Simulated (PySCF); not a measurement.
**C4H4FO: g tensor and hyperfine couplings**

C₄H₄FO (doublet state).
Structure used (GFN2-xTB), in Å, numbered top down from 1:
```
atom  x, y, z in Å
C1     1.9903   -0.0163   -0.1493
C2     0.6796    0.1217   -0.0312
O3    -0.1690   -0.7968   -0.5693
C4    -1.5286   -0.6094   -0.5450
C5    -2.2499    0.4051   -0.1531
F6    -2.0042    1.5662    0.4347
H7     2.6576    0.6964    0.2949
H8     2.4189   -0.8472   -0.6796
H9     0.2363    0.9507    0.5041
H10   -2.0222   -1.4659   -0.9816
```

The hyperfine couplings belong to this conformer and change with its torsions.

Identity: `C=CO/C=[C]\F` [radical].

Level of theory: PySCF, UKS B3LYP, pcH-1 on C F H O, non-relativistic, mean-field spin-orbit, GIAO. Isolated species at its GFN2-xTB geometry (one conformer only). GFN2-xTB frequencies show an imaginary mode (44i cm⁻¹), so this geometry is no minimum at that level. The geometry wasn't refined by DFT: couplings that depend on bond lengths, twists or pyramidal angles can differ widely from those at the functional's own minimum. The SCF solution wasn't tested for stability.

```json
{"g1, g2, g3": "2.00163, 2.00365, 2.00430", "g_iso": "2.00319", "Form of g": "rhombic: the two nearest values differ by 24 % of g3 − g1", "⟨S²⟩": "0.7595 (exact 0.7500)", "HOMO–LUMO gap, α and β orbitals": "6.33, 3.12 eV", "Total energy": "-329.75658 Eh"}
```

Isotropic coupling and dipolar principal values T1 to T3, in MHz:

```tsv
atom	isotope	a_iso	T1	T2	T3	Mulliken spin population
C1	13C	2.2	-1.6	0.3	1.3	-0.01
C2	13C	-1.8	-0.8	-0.2	1.0	0.00
O3	17O	-11.7	-24.9	8.9	16.0	0.04
C4	13C	128.5	-20.8	0.8	20.0	-0.08
C5	13C	577.5	-78.9	-50.9	129.8	0.95
F6	19F	331.1	-289.8	-218.4	508.2	0.09
H7	1H	1.7	-0.7	-0.6	1.2	0.00
H8	1H	0.4	-0.9	-0.7	1.6	0.00
H9	1H	0.6	-3.6	-2.4	6.0	0.00
H10	1H	29.1	-7.7	-5.6	13.3	0.01
```

Largest spin populations (Mulliken): C5 (+0.95), F6 (+0.09) and C4 (-0.08). No atom but C5 exceeds +0.15.

Axes: g2 points within 7° of the C4–C5 bond.

Under fast tumbling the dipolar parts average out, and these isotropic splittings remain: 1 × 19F (F6, I = 1/2, 2 lines) with 11.81 mT, 1 × 1H (H10, I = 1/2, 2 lines) with 1.04 mT and 1 × 1H (H7, I = 1/2, 2 lines) with 0.06 mT.

The 17O coupling of O3 (-11.7 MHz) shows only in satellite lines or after enrichment, since that isotope makes up about 0.038 % of natural oxygen.

The 13C coupling of C5 (577.5 MHz) shows only in satellite lines or after enrichment, since that isotope makes up about 1.07 % of natural carbon.

The spin density at the nucleus, in bohr⁻³, is negative for C2 (-0.0016), for instance. A restricted open-shell determinant has no negative spin density anywhere; here it arises because α and β orbitals differ (spin polarisation).

Timing: the PySCF run behind this (10 atoms in its input) needed 24 s of wall time on one thread of Intel Xeon at 2.6 GHz, with a peak memory of 0.65 GiB. The host was shared with other jobs, which can slow a run.
